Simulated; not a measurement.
We consider bcc K, described by PBE (plane waves, PAW).

A relaxed, unreconstructed slab of the (221) face has 18 atoms, two equal faces of 83.635 Å² each and an energy of -27678.8043 eV. A bulk cell of 18 atoms with the same orientation and in-plane k mesh has -27680.1098 eV. Energies are extrapolated to zero smearing.

Settings: plane-wave cutoff 500 eV, 8×8×1 k mesh (along the axes of the cell as run), Fermi–Dirac smearing 0.1 eV, scalar-relativistic PAW data made under PBE.

Worked out: γ = (E_slab − N E_bulk per atom)/2A = [-27678.8043 − 18 × (-27680.1098/18)]/(2 × 83.635) = 0.0078 eV/Å². With 16.022 J/m² per eV/Å² this is 0.13 J/m², or 0.65 eV per surface cell and face.

The program is a first-principles code.
